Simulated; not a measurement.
# K₃Sb (Fm-3m, No. 225; cell taken from a computed entry)

Level of theory: r²SCAN (plane waves, PAW).

Numerical settings: plane-wave cutoff 560 eV, 8×8×8 k mesh, Fermi–Dirac smearing 0.01 eV, scalar-relativistic PAW data made under PBE.

Cell (relaxed with PBEsol):

```
CELL_PARAMETERS angstrom
      0.00000     4.19442     4.19442
      4.19442     0.00000     4.19442
      4.19442     4.19442     0.00000
ATOMIC_POSITIONS crystal
  K  0.50000 0.50000 0.50000
  K  0.75000 0.75000 0.75000
  K  0.25000 0.25000 0.25000
  Sb 0.00000 0.00000 0.00000
```

```
Quantity    Value
--------  -------
band gap  1.43 eV
```

Note: cell and atoms aren't relaxed at this level (pressure 0.4 GPa).

Spin–orbit coupling is not included; with these elements it can move the gap by several tenths of an eV or more.

Static lattice: no zero-point or thermal effects.

The result took around 24 core-seconds (rough).
